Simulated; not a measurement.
Species: dichloromethane, CH$_{2}$Cl$_{2}$, net charge 0, singlet state. SMILES: ClCCl
Geometry from a B3LYP-D3(BJ)/def2-TZVP optimisation:
```xyz
5

C      0.0039     0.0052     0.7673
Cl    -0.0175     1.4825    -0.2263
Cl     0.0153    -1.4855    -0.2061
H     -0.8904    -0.0005     1.3784
H      0.9045     0.0193     1.3690
```

Wanted: enthalpy of formation at 298 K, in kcal/mol. Set-up: UHF or UKS for open shells; no dispersion term unless named; spin-orbit terms left out; non-relativistic. Ab initio and DFT rows: single points at B3LYP-D3(BJ) geometries, with unscaled harmonic terms from B3LYP/6-31G* at its own minima, enthalpies of formation by atomisation with measured atoms.

```json
[
 {"species": "ClCCl", "coefficient": "+1", "E at HF/STO-3G, Eh": "-947.71235", "E at wB97M-V/def2-TZVPD, Eh": "-959.68022", "H(298 K) - E, kcal/mol": "21.42"},
 {"species": "C atom", "coefficient": "-1", "E at HF/STO-3G, Eh": "-37.19839", "E at wB97M-V/def2-TZVPD, Eh": "-37.84643", "H(298 K) - E, kcal/mol": "-"},
 {"species": "Cl atom", "coefficient": "-2", "E at HF/STO-3G, Eh": "-454.54219", "E at wB97M-V/def2-TZVPD, Eh": "-460.12609", "H(298 K) - E, kcal/mol": "-"},
 {"species": "H atom", "coefficient": "-2", "E at HF/STO-3G, Eh": "-0.46658", "E at wB97M-V/def2-TZVPD, Eh": "-0.49411", "H(298 K) - E, kcal/mol": "-"}
]
```

The atoms take no thermal term, since their enthalpies of formation at 0 K are used: the result is the sum of coefficient times E, plus the molecule's thermal term, plus number times (enthalpy of formation minus H(298) - H(0)) over the atoms. Measured values of the atoms (G2/97 table in ASE), kcal/mol:

| atom | number | enthalpy of formation of the gas at 0 K | H(298) - H(0) of the element's standard state |
|---|---|---|---|
| C | 1 | 169.98 | 0.25 |
| Cl | 2 | 28.59 | 1.10 |
| H | 2 | 51.63 | 1.01 |

Measured values: Active Thermochemical Tables 1.112 (ions: stationary electron), as tabulated in the package chemicals; they hold spin-orbit and core effects, anharmonicity.  Value to compare with, the measured value: -22.6 kcal/mol. 1 Eh = 627.5095 kcal/mol.

### Question
Compute it at each level from the table, and compare with the measured value.

### Answer

- HF/STO-3G: the sum of coefficient times E is -0.49642 Eh, or -311.51 kcal/mol; the thermal terms add 21.42; the atoms' measured terms add 325.95. Result: 35.9 kcal/mol. Its error against the measured value is 58.5 kcal/mol.
- wB97M-V/def2-TZVPD: the sum of coefficient times E is -0.59339 Eh, or -372.36 kcal/mol; the thermal terms add 21.42; the atoms' measured terms add 325.95. Result: -25.0 kcal/mol. Its error against the measured value is -2.4 kcal/mol.
